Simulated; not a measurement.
Job for the program: R-wB97X-V/def2-TZVPPD on C2H3N (SMILES CC#N) with ghost functions, monomers drawn apart or pushed together. Files ending in .json are basis or fitting sets from the Basis Set Exchange.

Input:
```yaml
crystal:
  periodic: [false, false, false]
  atoms:
    - {symbol: C, position_ang: [-0.67664827, -0.96451876, 4.87561500]}
    - {symbol: C, position_ang: [-0.50604194, -0.66724987, 3.46951060]}
    - {symbol: N, position_ang: [-0.37071900, -0.43236482, 2.35837577]}
    - {symbol: H, position_ang: [-0.23044526, -1.93295023, 5.10368884]}
    - {symbol: H, position_ang: [-0.19059121, -0.19489314, 5.47595018]}
    - {symbol: H, position_ang: [-1.73903281, -0.99249720, 5.11962649]}
basis:
  gaussian:
    orbitals: def2-TZVPPD.json
    ghost_atoms:
      - {symbol: Al, position_ang: [-0.03534412, 0.15324321, -0.40981655]}
      - {symbol: H, position_ang: [-1.49527161, -0.22021759, -0.92851754]}
      - {symbol: H, position_ang: [1.14634410, -0.86223162, -0.74494603]}
      - {symbol: H, position_ang: [0.33283800, 1.70001927, -0.30106647]}
hamiltonian:
  xc: {name: wB97X-V}
scf: {lower_state_search: off}
```

**Question.** Give the final energy of this run.

**Answer.** -132.7631 hartree.

**Question.** How many basis functions does it have, and what does it roughly cost on one machine?

**Answer.** 261 functions; roughly 5 core-seconds.
